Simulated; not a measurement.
**Two structures, one formula**

The two ends of one reaction step of CH$_{3}$NOS, singlet (PBE0-D4/def2-TZVP).

A:

```
7
angstrom
H 1.3516 -1.0996 -0.6841
O 0.8082 -0.9889 0.1099
C 0.0183 0.0662 -0.1356
S -1.0594 0.4298 1.2130
N 0.0821 0.6907 -1.2267
H -0.6326 -0.5641 2.0067
H -0.5681 1.4659 -1.2832
```

B:

H1  (0.960, -0.006, -1.696)
O2  (0.821, -1.242, 0.483)
C3  (0.169, -0.289, 0.149)
S4  (-1.085, 0.466, 1.198)
N5  (0.281, 0.341, -1.041)
H6  (-0.868, -0.409, 2.189)
H7  (-0.278, 1.138, -1.282)
(Å)

Basis: def2-TZVPP; cores frozen in the correlated methods. B3LYP uses VWN-RPA correlation.

(1) Which structure is lower at CCSD(T), and by how much? (To be estimated.)

T1 diagnostic: at most 0.016.

## Answers

(1) The calculation gives: B, by 14.00 kcal/mol (electronic energy, against the other). By their contacts, A is CH₃NOS ([NH][C]([OH])[SH]) and B is CH₃NOS ([NH2][C]([O])[SH]).

All methods give the same order:

| method | E(B) − E(A) (kcal/mol) |
| --- | --- |
| SPW92 | -16.17 |
| PBE-D4 | -16.39 |
| BLYP-D4 | -16.43 |
| r2SCAN-D4 | -16.54 |
| B97M-V | -15.81 |
| PBE0-D4 | -16.10 |
| B3LYP-D4 | -16.23 |
| r2SCAN0-D4 | -16.17 |
| BHLYP-D4 | -15.97 |
| CAM-B3LYP-D4 | -16.06 |
| wB97X-V | -15.80 |
| wB97M-V | -15.05 |
| B2PLYP | -15.88 |
| PBE-QIDH | -15.72 |
| RPA on PBE | -13.71 |
| HF | -15.99 |
| MP2 | -14.95 |
| CCSD | -14.02 |
| CCSD(T) | -14.00 |

Labels in which every atom is bracketed show which atoms are joined, not bond orders.

For scale, one of the runs: CCSD(T)/def2-TZVPP, 177 basis functions, launched by `dft run in.yaml --threads 2 --pin off --events-out ev --progress --plain --max-ram 4352MiB`. Hardware: 2 CPU threads of an Arm Neoverse V1, shared host. Wall time 41 s; peak host memory 1.7 GiB.
